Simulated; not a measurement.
## NaCa₃: from a trial structure to a relaxed crystal

These are results of DFT PBE, scalar-relativistic, plane waves, PAW, not measurements. Cutoff 420 eV, Γ-centred k mesh, Gaussian smearing, no spin polarisation in the final step.

NaCa₃ was placed on the Na3As structure type (P6_3/mmc, No. 194), with Na in place of As, Ca in place of Na, at a guessed volume.

```xyz
8
Lattice="6.2098 0.0000 0.0000 -3.1049 5.3779 0.0000 0.0000 0.0000 10.8488" Properties=species:S:1:pos:R:3 pbc="T T T"
Na    0.0000    3.5853    2.7122
Na    3.1049    1.7926    8.1366
Ca    0.0000    0.0000    2.7122
Ca    0.0000    0.0000    8.1366
Ca    0.0000    3.5853    6.3281
Ca    3.1049    1.7926    0.9037
Ca    0.0000    3.5853    9.9451
Ca    3.1049    1.7926    4.5207
```

Cell and atoms relax at zero pressure; the relaxation can't lower the symmetry of the start.

Formation energies are uncorrected and refer to the elements' standard structures at the same level.

(1) Describe the relaxed structure.

(2) What are its volume, energy, density and gap?

Results:

(1) It keeps P6_3/mmc (No. 194). The result has the Na3As structure. Conventional cell: a = 6.049 Å, c = 10.633 Å. Na is coordinated by 5 Ca at 3.45–3.49 Å and 6 Ca at 3.96 Å; Ca on Wyckoff site b (2 atoms of the primitive cell) has 3 Na at 3.49 Å and 6 Ca at 3.96 Å; Ca on Wyckoff site f (4 atoms of the primitive cell) is coordinated by 1 Na at 3.45 Å, 7 Ca at 3.72–3.96 Å and 3 Na at 3.96 Å.

```
Na Ca
1.0
     6.04924    0.00000    0.00000
    -3.02462    5.23880    0.00000
     0.00000    0.00000   10.63320
Na Ca
2 6
Cartesian
  0.0000 3.4925 2.6583
  3.0246 1.7463 7.9749
  0.0000 0.0000 2.6583
  0.0000 0.0000 7.9749
  0.0000 3.4925 6.1125
  3.0246 1.7463 0.7959
  0.0000 3.4925 9.8373
  3.0246 1.7463 4.5207
```

(2) The volume per atom is 42.12 Å³, the density is 1.41 g/cm³ and the energy over the elements is 0.14 eV/atom. The gap on the 6×6×4 mesh is 0 eV (a metal).

The final run used a 6×6×4 mesh on its 8-atom cell and 0.10 eV smearing. The k mesh leaves about 4 meV/atom of noise in metals. A structure relaxed within its symmetry needn't be a true minimum.

Cost: 3 runs of about 2.6 core-minutes in all, on Arm Neoverse V1 (shared hosts).